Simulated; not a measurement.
# C2H4O2+ (doublet): energies up the ladder, part 2 of 2

Wanted for C2H4O2+ (doublet): energies up the ladder. Charge +1. Spin multiplicity 2.

Gaussian bases. The steps go on from the part before.

## 11. Single point, PBE0-D4/def2-SVP

Input file input.yaml:

```yaml
crystal:
  periodic: [false, false, false]
  atoms:
    - { symbol: O, position_ang: [0.96216581, 1.08815446, 0.85571972] }
    - { symbol: C, position_ang: [1.10828841, 0.05173357, 0.36347269] }
    - { symbol: C, position_ang: [-0.19404577, -0.83228514, -0.3394606] }
    - { symbol: O, position_ang: [-1.37617401, -0.29894468, -0.11319064] }
    - { symbol: H, position_ang: [2.03854003, -0.5391281, 0.24892352] }
    - { symbol: H, position_ang: [-0.06134402, -1.76577158, 0.2171526] }
    - { symbol: H, position_ang: [0.1646657, -0.86041537, -1.37586718] }
    - { symbol: H, position_ang: [-1.65599615, 0.33743685, -0.7871901] }
magnetization:
  spin_polarized: true
  initial_magnetization: 1
total_charge: 1
basis:
  gaussian: { orbitals: def2-SVP }
hamiltonian:
  xc: pbe0
  dispersion: d4
```

Run with:

```console
> dft run input.yaml --threads 4 --pin off --max-ram 10240MiB --backend cpu --events-out ev --progress --plain --runs-dir out
```

The program printed:

```text
Warning: RAYON_NUM_THREADS=4 ignored (pool sized by the plan → 4); use --threads N
Engine: dft, x86_64-unknown-linux-gnu
Functional definition: PBE0
  parameter a = 0.25
  parameter kappa = 0.804
  parameter beta = 0.06672455060314922
  exchange = (1 - a)*pbe_x(kappa = kappa, mu = beta*pi^2/3) + a*exact_x
  correlation = pbe_c(beta = beta)
834 factors; their error is unknown
mean field evaluation 1: about -6202.8080 eV, gradient 4.8e1 eV
mean field evaluation 2: about -6190.1057 eV, gradient 7.6e1 eV
mean field evaluation 4: about -6211.1593 eV, gradient 5.6e0 eV
mean field evaluation 8: about -6211.2776 eV, gradient 2.1e-1 eV
mean field evaluation 16: about -6211.2841 eV, gradient 4.1e-4 eV
mean field -6211.28407914 eV, -228.2604797488 hartree, gradient 7.3e-5 eV, S^2 0.756642; 0 other end points of the search recorded, 0 dependent functions left out
reference -6211.28409787 eV, -228.2604804372 hartree; 16, 15 occupied and 60, 61 virtual orbitals, 834 factors
Total energy: -6211.35351775 eV, -228.2630315707 hartree
```

Run time: 1.2 s. Hardware: 4 threads of Intel Xeon at 2.70GHz, shared host; peak memory 0.17 GiB.

## 12. Single point, PBE-D4/def2-SVP

Edit input.yaml of step 11 so:

```diff
@@ -18,3 +18,3 @@
 hamiltonian:
-  xc: pbe0
+  xc: pbe
   dispersion: d4
```

Run with:

```console
> dft run input.yaml --threads 4 --pin off --max-ram 10240MiB --backend cpu --events-out ev --progress --plain --runs-dir out
```

The program printed, shortened:

```text
Warning: RAYON_NUM_THREADS=4 ignored (pool sized by the plan → 4); use --threads N
[... 6 set-up lines as earlier in the session ...]
834 factors; their error is unknown
mean field evaluation 1: about -6199.9659 eV, gradient 5.5e1 eV
mean field evaluation 2: about -6162.6683 eV, gradient 1.1e2 eV
mean field evaluation 4: about -6211.2508 eV, gradient 7.8e0 eV
mean field evaluation 8: about -6211.5006 eV, gradient 1.1e-1 eV
mean field evaluation 16: about -6211.4650 eV, gradient 4.5e-4 eV
mean field -6211.46498192 eV, -228.2671278032 hartree, gradient 3.4e-5 eV, S^2 0.751820; 0 other end points of the search recorded, 0 dependent functions left out
reference -6211.46500838 eV, -228.2671287757 hartree; 16, 15 occupied and 60, 61 virtual orbitals, 834 factors
Total energy: -6211.54915712 eV, -228.2702211849 hartree
```

It took 0.87 s on 4 threads of Intel Xeon at 2.70GHz, shared host; peak memory 0.13 GiB.

## 13. Single point, CCSD(T)/def2-TZVPP

Edit input.yaml of step 12 so:

```diff
@@ -16,5 +16,6 @@
 basis:
-  gaussian: { orbitals: def2-SVP }
-hamiltonian:
-  xc: pbe
-  dispersion: d4
+  gaussian: { orbitals: def2-TZVPP }
+correlation:
+  method: ccsd_t
+scf:
+  omitted_lower_state_checks: [cluster_reference]
```

Run with:

```console
> dft run input.yaml --threads 4 --pin off --max-ram 10240MiB --backend cpu --events-out ev --progress --plain --runs-dir out
```

The program printed, shortened:

```text
Warning: RAYON_NUM_THREADS=4 ignored (pool sized by the plan → 4); use --threads N
[...]
Functional definition: HF
[...]
1111 factors; integrals over basis functions are off by at most 9.4e-4 eV
[...]
mean field -6191.39653664 eV, -227.5296260423 hartree, gradient 9.5e-6 eV, S^2 0.802871; 0 other end points of the search recorded, 0 dependent functions left out
4 core orbitals not correlated: weight in the atoms' cores, before any rotation towards them, 1.000 or more for the frozen orbitals, at most 0.000 for the correlated occupied ones
reference -6191.39653664 eV, -227.5296260423 hartree; 12, 11 occupied and 164, 165 virtual orbitals, 1111 factors
second order -20.39912856 eV of doubles, -0.00000000 eV of singles
cycle   1  -20.43360207 eV  change   -3.4e-2 eV  update   1.3e-1
[...]
cycle  15  -21.36838577 eV  change    4.6e-6 eV  update   9.2e-6
perturbative correction -0.92194354 eV, -0.0338808001 hartree
Total energy: -6213.68686595 eV, -228.3487805354 hartree
Checks for a lower state left out: cluster_reference
```

Wall time 1.7 min (4 threads of Intel Xeon at 2.70GHz, shared host); peak memory 4.8 GiB.

## 14. Single point, MP2/def2-QZVPP

Edit input.yaml of step 13 so:

```diff
@@ -16,5 +16,5 @@
 basis:
-  gaussian: { orbitals: def2-TZVPP }
+  gaussian: { orbitals: def2-QZVPP.json }
 correlation:
-  method: ccsd_t
+  method: mp2
 scf:
```

Run with:

```console
> dft run input.yaml --threads 4 --pin off --max-ram 10240MiB --backend cpu --events-out ev --progress --plain --runs-dir out
```

The program printed, shortened:

```text
Warning: RAYON_NUM_THREADS=4 ignored (pool sized by the plan → 4); use --threads N
[...]
[... 1 set-up line as earlier in the session ...]
[...]
2138 factors; integrals over basis functions are off by at most 7.5e-4 eV
[...]
mean field -6191.68457500 eV, -227.5402112569 hartree, gradient 4.1e-6 eV, S^2 0.803117; 0 other end points of the search recorded, 0 dependent functions left out
4 core orbitals not correlated: weight in the atoms' cores, before any rotation towards them, 1.000 or more for the frozen orbitals, at most 0.000 for the correlated occupied ones
reference -6191.68457500 eV, -227.5402112569 hartree; 12, 11 occupied and 332, 333 virtual orbitals, 2138 factors
second order -21.91245970 eV of doubles, -0.00000000 eV of singles
Total energy: -6213.59703470 eV, -228.3454792980 hartree
Checks for a lower state left out: cluster_reference
```

Run time: 16 s. Hardware: 4 threads of Intel Xeon at 2.70GHz, shared host; peak memory 1.5 GiB.

## 15. Extrapolation to the basis-set limit

CCSD(T)/CBS estimate, frozen core: MP2 correlation extrapolated, CCSD(T) less MP2 from the smaller set, from def2-TZVPP and def2-QZVPP: mean field -6191.7242 eV, total -6216.6489 eV. The exponents are 7.88 (mean field) and 2.97 (correlation).

## 16. Geometries side by side

```csv
level,O1–C2 (Å),C2–C3 (Å),C3–O4 (Å),rotational constants (MHz),highest frequency (cm⁻¹),CPU time
PBE0-D4/def2-TZVPP,1.1566,1.7239,1.3165,"20103, 5440.5, 4465.9",3766,1.8 min
```

Constants are for the commonest isotopes at the equilibrium geometry; times are CPU times of the relaxations.

## 17. Total energies

```
               level  energy (eV)  CPU time
   PBE-D4/def2-TZVPP   -6218.8523     5.2 s
r2SCAN-D4/def2-TZVPP   -6222.4065      12 s
 B3LYP-D4/def2-TZVPP   -6225.7636      10 s
  wB97M-V/def2-TZVPP   -6223.2054      19 s
   B2PLYP/def2-TZVPP   -6220.9330      15 s
      LDA/def2-TZVPP   -6176.5201     3.9 s
    PBE0-D4/def2-SVP   -6211.3535     3.4 s
     PBE-D4/def2-SVP   -6211.5492     2.7 s
  CCSD(T)/def2-TZVPP   -6213.6869   6.4 min
      MP2/def2-QZVPP   -6213.5970      56 s
         CCSD(T)/CBS   -6216.6489         -
```

## 18. Outcome

What follows sums up all 2 parts.

| quantity | value |
| --- | --- |
| O1–C2 at PBE0-D4/def2-TZVPP | 1.157 Å |
| C2–C3 at PBE0-D4/def2-TZVPP | 1.724 Å |
| C3–O4 at PBE0-D4/def2-TZVPP | 1.316 Å |
| frequencies at PBE0-D4/def2-TZVPP | 105 to 3766 cm⁻¹ |
| energy at CCSD(T)/CBS | -6216.649 eV |

What this shows: No mode is imaginary, so the geometry is a minimum. These totals serve in differences with atoms or fragments at the same level; alone they don't rank the methods.
